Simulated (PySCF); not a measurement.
CH₅Si (SMILES C[SiH2-]), charge -1, singlet, at the geometry of the source list (in this run its highest filled SCF level lies above zero, so its values depend strongly on the basis, on diffuse functions most of all); CCSD(T)/STO-3G (PySCF).

PySCF was given this input:
```python
from pyscf import gto, scf, cc

mol = gto.Mole()
mol.atom = '''
    C     0.000000    0.198748   -0.787253
    Si    0.000000    0.198748    1.092916
    H     0.000000   -0.821014   -1.179150
    H    -0.883140    0.708629   -1.179150
    H     0.883140    0.708629   -1.179150
    H    -1.204844   -0.496869    1.615895
    H     1.204844   -0.496869    1.615895
'''
mol.basis = 'sto-3g'
mol.charge = -1
mol.spin = 0
mol.verbose = 4
mol.build()

mf = scf.RHF(mol)
mf.kernel()

mycc = cc.CCSD(mf, frozen=6)
mycc.kernel()
et = mycc.ccsd_t()
print('E(CCSD(T)) = %.10f' % (mycc.e_tot + et))
```

It wrote (shortened):

```
PySCF version 2.14.0

[INPUT] verbose = 4
[INPUT] num. atoms = 7
[INPUT] num. electrons = 26
[INPUT] charge = -1
[INPUT] spin (= nelec alpha-beta = 2S) = 0
[INPUT] symmetry False subgroup None
[INPUT] Mole.unit = angstrom
[INPUT] Symbol           X                Y                Z      unit          X                Y                Z       unit  Magmom
[INPUT]  1 C      0.000000000000   0.198748000000  -0.787253000000 AA    0.000000000000   0.375579287805  -1.487692560742 Bohr   0.0
[INPUT]  2 Si     0.000000000000   0.198748000000   1.092916000000 AA    0.000000000000   0.375579287805   2.065311917155 Bohr   0.0
[INPUT]  3 H      0.000000000000  -0.821014000000  -1.179150000000 AA    0.000000000000  -1.551491604434  -2.228270559781 Bohr   0.0
[INPUT]  4 H     -0.883140000000   0.708629000000  -1.179150000000 AA   -1.668892729648   1.339114733924  -2.228270559781 Bohr   0.0
[INPUT]  5 H      0.883140000000   0.708629000000  -1.179150000000 AA    1.668892729648   1.339114733924  -2.228270559781 Bohr   0.0
[INPUT]  6 H     -1.204844000000  -0.496869000000   1.615895000000 AA   -2.276825182825  -0.938946329787   3.053598996054 Bohr   0.0
[INPUT]  7 H      1.204844000000  -0.496869000000   1.615895000000 AA    2.276825182825  -0.938946329787   3.053598996054 Bohr   0.0

nuclear repulsion = 55.6378959245586
number of shells = 13
number of NR pGTOs = 57
number of NR cGTOs = 19
basis = sto-3g
ecp = {}

******** <class 'pyscf.scf.hf.RHF'> ********
method = RHF
initial guess = minao
damping factor = 0
level_shift factor = 0
DIIS = <class 'pyscf.scf.diis.CDIIS'>
diis_start_cycle = 1
diis_space = 8
diis_damp = 0
SCF conv_tol = 1e-09
SCF conv_tol_grad = None
SCF max_cycles = 50
direct_scf = True
direct_scf_tol = 1e-13
Set gradient conv threshold to 3.16228e-05
Initial guess from minao.
init E= -325.49349770088
  HOMO = -0.0261497175674936  LUMO = 0.393684911853426  gap/eV = 11.42428
cycle= 1 E= -325.623365943438  delta_E= -0.13  |g|= 0.259  |ddm|=    3
  HOMO = 0.23513321613645  LUMO = 0.859048725631186  gap/eV = 16.97761
cycle= 2 E= -325.653141404813  delta_E= -0.0298  |g|= 0.0459  |ddm|= 0.462
  HOMO = 0.190935331416782  LUMO = 0.828410816392466  gap/eV = 17.34659
cycle= 3 E= -325.654462452955  delta_E= -0.00132  |g|= 0.0142  |ddm|= 0.122
  HOMO = 0.188490829100667  LUMO = 0.828850707567066  gap/eV = 17.42508
cycle= 4 E= -325.654601044903  delta_E= -0.000139  |g|= 0.00304  |ddm|= 0.0496
  HOMO = 0.188980470982297  LUMO = 0.828674806476938  gap/eV = 17.40697
cycle= 5 E= -325.654608510985  delta_E= -7.47e-06  |g|= 0.000745  |ddm|= 0.0122
  HOMO = 0.188997131763093  LUMO = 0.828749673872884  gap/eV = 17.40855
cycle= 6 E= -325.654609169285  delta_E= -6.58e-07  |g|= 0.000159  |ddm|= 0.00454
  HOMO = 0.188995528291835  LUMO = 0.82876058668324  gap/eV = 17.40889
cycle= 7 E= -325.654609196403  delta_E= -2.71e-08  |g|= 1.48e-05  |ddm|= 0.000971
  HOMO = 0.18900016272246  LUMO = 0.828763119834108  gap/eV = 17.40884
cycle= 8 E= -325.654609196584  delta_E= -1.81e-10  |g|= 1.52e-06  |ddm|= 6.72e-05
  HOMO = 0.189000088667152  LUMO = 0.82876326032033  gap/eV = 17.40884
Extra cycle  E= -325.654609196586  delta_E= -1.88e-12  |g|= 5.85e-07  |ddm|= 4.88e-06
converged SCF energy = -325.654609196586

******** <class 'pyscf.cc.ccsd.CCSD'> ********
CC2 = 0
CCSD nocc = 7, nmo = 13
frozen orbitals 6
max_cycle = 50
direct = 0
conv_tol = 1e-07
conv_tol_normt = 1e-05
diis_space = 6
diis_start_cycle = 0
diis_start_energy_diff = 1e+09
Init t2, MP2 energy = -325.739175028476  E_corr(MP2) -0.0845658318897751
Init E_corr(CCSD) = -0.0845658318899886
cycle = 1  E_corr(CCSD) = -0.10584128960822  dE = -0.0212754577  norm(t1,t2) = 0.0450807
cycle = 2  E_corr(CCSD) = -0.112768392173627  dE = -0.00692710257  norm(t1,t2) = 0.0168201
cycle = 3  E_corr(CCSD) = -0.116894278460468  dE = -0.00412588629  norm(t1,t2) = 0.00698686
cycle = 4  E_corr(CCSD) = -0.117004378028298  dE = -0.000110099568  norm(t1,t2) = 0.00134439
cycle = 5  E_corr(CCSD) = -0.116991354939212  dE = 1.30230891e-05  norm(t1,t2) = 0.000294936
cycle = 6  E_corr(CCSD) = -0.116988194097479  dE = 3.16084173e-06  norm(t1,t2) = 0.000107149
cycle = 7  E_corr(CCSD) = -0.116985996392058  dE = 2.19770542e-06  norm(t1,t2) = 2.53944e-05
cycle = 8  E_corr(CCSD) = -0.116985860270821  dE = 1.36121237e-07  norm(t1,t2) = 4.98293e-06
cycle = 9  E_corr(CCSD) = -0.11698587705902  dE = -1.67881989e-08  norm(t1,t2) = 1.1672e-06
CCSD converged
E(CCSD) = -325.7715950736454  E_corr = -0.1169858770590202
CCSD(T) correction = -0.000607333876557667
E(CCSD(T)) = -325.7722024075
```
